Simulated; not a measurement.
A run for the program: R-B97M-V/def2-TZVPPD on CH2O2 (SMILES O=CO) with ghost functions. Files ending in .json are basis or fitting sets from the Basis Set Exchange.

Input:
```yaml
crystal:
  periodic: [false, false, false]
  atoms:
    - {symbol: O, position_ang: [-0.13700700, -1.17556318, 2.71083942]}
    - {symbol: C, position_ang: [0.07182586, -0.16921500, 3.32596971]}
    - {symbol: O, position_ang: [0.26794390, 1.04274133, 2.78356638]}
    - {symbol: H, position_ang: [0.13181194, -0.09965087, 4.41960358]}
    - {symbol: H, position_ang: [0.20915333, 0.94882520, 1.81736999]}
basis:
  gaussian:
    orbitals: def2-TZVPPD.json
    ghost_atoms:
      - {symbol: H, position_ang: [0.01501223, 0.41293252, -0.44022360]}
      - {symbol: H, position_ang: [-0.07755115, -0.19628376, -0.01959170]}
hamiltonian:
  xc: {name: B97M-V}
scf: {lower_state_search: off}
```

Program output:

```
WARN dft: RAYON_NUM_THREADS=1 ignored (pool sized by the plan → 1); use --threads N
Functional definition: B97M-V
these checks for a lower state are left out or cut short: stability, starts, cluster_reference, orbital_swaps, neighbouring_geometries, increment
integrals: 0.07 GiB planned
764 factors; their error is unknown
mean field: 0.70 GiB planned
mean field evaluation 1: about -5159.6933 eV, gradient 5.6e1 eV
mean field evaluation 2: about -5147.9832 eV, gradient 9.5e1 eV
mean field evaluation 4: about -5164.6981 eV, gradient 7.2e0 eV
mean field evaluation 8: about -5164.7718 eV, gradient 4.6e-1 eV
mean field evaluation 16: about -5164.7720 eV, gradient 2.6e-5 eV
mean field -5164.77198182 eV, -189.8018695239 hartree, gradient 3.3e-6 eV, S^2 0.000000; 0 other end points of the search recorded, 0 dependent functions left out
reference -5164.77205348 eV, -189.8018721573 hartree; 12, 12 occupied and 173, 173 virtual orbitals, 764 factors
Total energy: -5164.77205348 eV, -189.8018721573 hartree
Checks for a lower state left out: stability, starts, cluster_reference, orbital_swaps, neighbouring_geometries, increment
```

The calculation finished and met its thresholds.

Cost: very roughly 2.2 core-seconds.
